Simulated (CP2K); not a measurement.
# C2F4 (tetrafluoroethylene) at MP2/6-31G(d) (spherical functions)

What is the vertical ionisation energy of C2F4 (tetrafluoroethylene) at MP2/6-31G* (spherical functions)? 

The calculation is run with CP2K 2026.2.

1 further run of the same task is left out (set aside as unsound or not needed).

**1. The molecule**

C2F4 has 6 atoms, charge 0, and is taken as a singlet. SMILES: `FC(F)=C(F)F`. The shape is that of a PBE0-D4/def2-TZVP optimisation.

Bond lengths: F1–C2 1.310 Å, C2–F3 1.310 Å, C2–C4 1.320 Å, C4–F5 1.310 Å, C4–F6 1.310 Å. Angles: F1–C2–F3 113.3°, F1–C2–C4 123.4°, F3–C2–C4 123.4°, C2–C4–F5 123.4°, C2–C4–F6 123.4°, F5–C4–F6 113.3°.

**2. A single-point energy at MP2/6-31G(d) (spherical functions)**

calc.inp

```
&FORCE_EVAL
    METHOD QS
    &DFT
        BASIS_SET_FILE_NAME ./6_31gs.basis
        POTENTIAL_FILE_NAME POTENTIAL
        CHARGE 0
        MULTIPLICITY 1
        # Quickstep
        &QS
            METHOD GAPW
            EPS_DEFAULT 1.0E-10
        &END QS
        # real-space grids
        &MGRID
            CUTOFF 280
            REL_CUTOFF 50
            NGRIDS 4
        &END MGRID
        # no periodic images
        &POISSON
            PERIODIC NONE
            POISSON_SOLVER MULTIPOLE
        &END POISSON
        &SCF
            SCF_GUESS ATOMIC
            EPS_SCF 1.0E-07
            MAX_SCF 100
            ADDED_MOS 10
            &DIAGONALIZATION
                ALGORITHM STANDARD
            &END DIAGONALIZATION
            &MIXING
                METHOD DIRECT_P_MIXING
                ALPHA 0.4
            &END MIXING
        &END SCF
        # functional
        &XC
            &XC_FUNCTIONAL NONE
            &END XC_FUNCTIONAL
            # exact exchange
            &HF
                FRACTION 1
                &SCREENING
                    EPS_SCHWARZ 1.0E-10
                    SCREEN_ON_INITIAL_P F
                &END SCREENING
                &INTERACTION_POTENTIAL
                    POTENTIAL_TYPE COULOMB
                &END INTERACTION_POTENTIAL
                &MEMORY
                    MAX_MEMORY 1050
                &END MEMORY
            &END HF
            &WF_CORRELATION
                &MP2
                    METHOD DIRECT_CANONICAL
                &END MP2
                MEMORY 900
            &END WF_CORRELATION
        &END XC
        &PRINT
            &MOMENTS
                PERIODIC F
                REFERENCE COM
                MAX_MOMENT 1
            &END MOMENTS
            &MO ON
                ENERGIES T
                OCCUPATION_NUMBERS T
                NDIGITS 6
                &EACH
                    QS_SCF 0
                &END EACH
                ADD_LAST NUMERIC
            &END MO
            &LOWDIN ON
            &END LOWDIN
            &HIRSHFELD OFF
            &END HIRSHFELD
            &MO_MOLDEN ON
                NDIGITS 8
            &END MO_MOLDEN
        &END PRINT
    &END DFT
    # atoms, cell and kinds
    &SUBSYS
        &CELL
            ABC [angstrom] 9.3 10 8.7
            PERIODIC NONE
        &END CELL
        &COORD
            F      1.169200    -1.134500    -0.708000
            C      0.202500    -0.640200     0.025700
            F     -0.337500    -1.520600     0.832300
            C     -0.188400     0.618800    -0.041100
            F      0.351500     1.499300    -0.847600
            F     -1.155200     1.113100     0.692600
        &END COORD
        &TOPOLOGY
            &CENTER_COORDINATES
            &END CENTER_COORDINATES
        &END TOPOLOGY
        &KIND F
            BASIS_SET 6-31Gs
            POTENTIAL ALL
            LEBEDEV_GRID 194
            RADIAL_GRID 100
        &END KIND
        &KIND C
            BASIS_SET 6-31Gs
            POTENTIAL ALL
            LEBEDEV_GRID 194
            RADIAL_GRID 100
        &END KIND
    &END SUBSYS
&END FORCE_EVAL

&GLOBAL
    PROJECT calc
    RUN_TYPE ENERGY
    PRINT_LEVEL MEDIUM
&END GLOBAL
```

Run with:

```
OMP_NUM_THREADS=1 cp2k.psmp -i calc.inp > calc.out 2>&1
```

What it wrote:

```text
CP2K| version string:                                       CP2K version 2026.2
[...]
 GLOBAL| Method name                                                        CP2K
[...]
 GLOBAL| Run type                                                         ENERGY
[...]
 DFT| Spin restricted Kohn-Sham (RKS) calculation                            RKS
 DFT| Multiplicity                                                             1
[...]
 DFT| Charge                                                                   0
[...]
 QS| Method:                                                                GAPW
[...]
 QS| Density cutoff [a.u.]:                                                140.0
[...]
 QS| Relative density cutoff [a.u.]:                                        25.0
[...]
                             - Atoms:                                          6
[...]
                             - Spherical basis functions:                     84
[...]
 Number of electrons:                                                         48
[...]
     1 P_Mix/Diag. 0.40E+00    1.7     0.55034258      -474.8085451081 -4.75E+02
[...]
    14 DIIS/Diag.  0.89E-07    0.2     0.00000007      -473.4093949595 -2.73E-12
  *** SCF run converged in    14 steps ***
[...]
  Overlap energy of the core charge distribution:               0.00000632377293
  Self energy of the core charge distribution:               -476.47905197729517
  Core Hamiltonian energy:                                    -33.49305202205045
  Hartree energy:                                              65.15320016667603
  Exchange-correlation energy:                                  0.00000000000000
  Hartree-Fock Exchange energy:                               -50.72732312567946
[...]
                     Mulliken Population Analysis
 #  Atom  Element  Kind  Atomic population                           Net charge
       1     F        1          9.373925                             -0.373925
       2     C        2          5.252033                              0.747967
       3     F        1          9.374027                             -0.374027
       4     C        2          5.252034                              0.747966
       5     F        1          9.374002                             -0.374002
       6     F        1          9.373979                             -0.373979
 # Total charge                             48.000000                 -0.000000
[...]
  Dipole moment [Debye]
    X=  0.4723608E-03 Y= -0.2426209E-03 Z= -0.3282145E-03  Total=      0.0006243
[...]
 ENERGY| Total FORCE_EVAL ( QS ) energy [hartree]           -474.338135382144060
[...]
```

Run time: 7.5 s. Hardware: 1 thread of Arm Neoverse V2, shared host; peak memory 0.5 GiB.

**3. The doublet cation at the same level**

calc.inp

```
&GLOBAL
    PROJECT calc
    RUN_TYPE ENERGY
    PRINT_LEVEL MEDIUM
&END

&FORCE_EVAL
    METHOD QUICKSTEP
    &DFT
        BASIS_SET_FILE_NAME ./6_31gs.basis
        POTENTIAL_FILE_NAME POTENTIAL
        CHARGE 1
        MULTIPLICITY 2
        LSD T
        &QS
            METHOD GAPW
            EPS_DEFAULT 1.0E-10
        &END
        ! plane-wave cutoff in Ry
        &MGRID
            CUTOFF 280
            REL_CUTOFF 50
            NGRIDS 4
        &END
        &POISSON
            PERIODIC NONE
            POISSON_SOLVER MULTIPOLE
        &END
        ! SCF settings
        &SCF
            SCF_GUESS ATOMIC
            EPS_SCF 1.0E-07
            MAX_SCF 80
            ADDED_MOS 3
            &DIAGONALIZATION
                ALGORITHM STANDARD
            &END
            &MIXING
                METHOD DIRECT_P_MIXING
                ALPHA 0.4
            &END
        &END
        ! functional
        &XC
            &XC_FUNCTIONAL NONE
            &END
            &HF
                FRACTION 1
                &SCREENING
                    EPS_SCHWARZ 1.0E-10
                    SCREEN_ON_INITIAL_P F
                &END
                &INTERACTION_POTENTIAL
                    POTENTIAL_TYPE COULOMB
                &END
                &MEMORY
                    MAX_MEMORY 1050
                &END
            &END
            ! correlation from orbitals
            &WF_CORRELATION
                &MP2
                    METHOD DIRECT_CANONICAL
                &END
                MEMORY 900
            &END
        &END
        &PRINT
            &MOMENTS
                PERIODIC F
                REFERENCE COM
                MAX_MOMENT 1
            &END
            &MO ON
                ENERGIES T
                OCCUPATION_NUMBERS T
                NDIGITS 6
                &EACH
                    QS_SCF 0
                &END
                ADD_LAST NUMERIC
            &END
            &LOWDIN ON
            &END
            &HIRSHFELD OFF
            &END
        &END
    &END
    &SUBSYS
        ! box in angstrom
        &CELL
            ABC [angstrom] 9.3 10 8.7
            PERIODIC NONE
        &END
        &COORD
            F      5.812200     3.876150     3.649650
            C      4.845500     4.370450     4.383350
            F      4.305500     3.490050     5.189950
            C      4.454600     5.629450     4.316550
            F      4.994500     6.509950     3.510050
            F      3.487800     6.123750     5.050250
        &END
        &KIND F
            BASIS_SET 6-31Gs
            POTENTIAL ALL
            LEBEDEV_GRID 194
            RADIAL_GRID 100
        &END
        &KIND C
            BASIS_SET 6-31Gs
            POTENTIAL ALL
            LEBEDEV_GRID 194
            RADIAL_GRID 100
        &END
    &END
&END
```

Run with:

```
OMP_NUM_THREADS=1 cp2k.psmp -i calc.inp -o calc.out
```

What it wrote:

```text
CP2K| version string:                                       CP2K version 2026.2
[...]
 GLOBAL| Method name                                                        CP2K
[...]
 GLOBAL| Run type                                                         ENERGY
[...]
 DFT| Spin unrestricted (spin-polarized) Kohn-Sham calculation               UKS
 DFT| Multiplicity                                                             2
[...]
 DFT| Charge                                                                   1
[...]
 QS| Method:                                                                GAPW
[...]
 QS| Density cutoff [a.u.]:                                                140.0
[...]
 QS| Relative density cutoff [a.u.]:                                        25.0
[...]
                             - Atoms:                                          6
[...]
                             - Spherical basis functions:                     84
[...]
 Number of electrons:                                                         24
[...]
     1 P_Mix/Diag. 0.40E+00    1.7     0.29637574      -468.5199620939 -4.69E+02
[...]
    19 DIIS/Diag.  0.99E-07    0.4     0.00000004      -473.0571672883  1.42E-12
  *** SCF run converged in    19 steps ***
[...]
  Overlap energy of the core charge distribution:               0.00000632377293
  Self energy of the core charge distribution:               -476.47905197729517
  Core Hamiltonian energy:                                    -34.41506683223378
  Hartree energy:                                              66.04975885786908
  Exchange-correlation energy:                                  0.00000000000000
  Hartree-Fock Exchange energy:                               -50.27577552816193
[...]
  Ideal and single determinant S**2 :                    0.750000       0.754684
[...]
                     Mulliken Population Analysis
 #  Atom  Element  Kind  Atomic population (alpha,beta) Net charge  Spin moment
       1     F        1         4.643420     4.607870    -0.251291     0.035550
       2     C        2         2.713112     2.284189     1.002699     0.428923
       3     F        1         4.643456     4.607934    -0.251390     0.035522
       4     C        2         2.713128     2.284186     1.002686     0.428942
       5     F        1         4.643447     4.607916    -0.251363     0.035530
       6     F        1         4.643437     4.607905    -0.251342     0.035532
 # Total charge and spin       24.000000    23.000000     1.000000     1.000000
[...]
  Dipole moment [Debye]
    X=  0.5514790E-03 Y= -0.2774571E-03 Z= -0.3507073E-03  Total=      0.0007100
[...]
 ENERGY| Total FORCE_EVAL ( QS ) energy [hartree]           -473.973733304659106
[...]
```

Run time: 16 s. Hardware: 1 thread of Arm Neoverse V2, shared host; peak memory 0.52 GiB.

**4. Summary of results**

At MP2/6-31G* (spherical functions):

| quantity | value |
| --- | --- |
| singlet C2F4: total energy | -474.33814 Eh |
| singlet C2F4: dipole moment (of the density that the program reports) | 0.00 D |
| singlet C2F4: HOMO energy (Hartree–Fock orbitals) | -10.65 eV |
| singlet C2F4: LUMO energy (Hartree–Fock orbitals) | 5.50 eV |
| singlet C2F4: HOMO–LUMO gap (Hartree–Fock orbitals) | 16.16 eV |
| singlet C2F4: correlation energy | -928.7 mEh |
| doublet cation: total energy | -473.97373 Eh |
| doublet cation: HOMO energy (Hartree–Fock orbitals) (highest over α and β) | -20.52 eV |
| doublet cation: LUMO energy (Hartree–Fock orbitals) (lowest over α and β) | -8.52 eV |
| doublet cation: correlation energy | -916.6 mEh |
| doublet cation: ⟨S²⟩ of the reference determinant | 0.755 |
| vertical ionisation energy (to the doublet cation) | 9.916 eV |

**Reading.** The vertical ionisation energy comes to 9.92 eV (229 kcal/mol).
